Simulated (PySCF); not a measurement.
C4H8S.
SMILES: `CSC1CC1`

Torsions of this conformer, `[CH3:1][S:2][CH:3]1[CH2:4][CH2:5]1`: C1–S2–C3–C4 -148°.

The closed-shell ground state was solved at several levels (PySCF, density fitting, gas phase, non-relativistic). The structure is a single GFN2-xTB conformer in the gas phase; no vibrational or solvent corrections.

```csv
level,basis functions,HOMO (eV),LUMO (eV),gap (eV),dipole (D)
PBE0/pcSseg-1,132,-6.29,1.05,7.34,1.68
CAM-B3LYP/def2-SVPD,171,-7.64,1.27,8.91,1.71
```

Task: What might PBE0/def2-SVPD (171 basis functions) give for the same quantities?

Result: HOMO -6.29 eV, LUMO 0.56 eV, gap 6.85 eV, dipole 1.74 D.

Task: Over all these levels, which gives the widest orbital gap and which the narrowest?

Result: CAM-B3LYP/def2-SVPD (range-separated hybrid) has the widest, 8.91 eV, and PBE0/def2-SVPD (global hybrid, 25 % exact exchange) the narrowest, 6.85 eV. The two share the basis. From the narrowest to the widest the HOMO moves by -1.35 eV and the LUMO by +0.71 eV.

Task: How far do the dipole and the HOMO energy spread over the levels?

Result: The dipole runs from 1.68 to 1.74 D (mean 1.71 D) and the HOMO from -7.64 to -6.29 eV.

Wall times with 13 atoms in the input: PBE0/pcSseg-1 NMR shielding, 9.5 s on one thread of Arm Neoverse V2; TDDFT PBE0/def2-SVPD, 14 s on one thread of Arm Neoverse V2; TDDFT CAM-B3LYP/def2-SVPD, 19 s on one thread (processor not recorded). The times give a sense of scale, and aren't a controlled comparison. Some hosts were shared, so the times are rough.
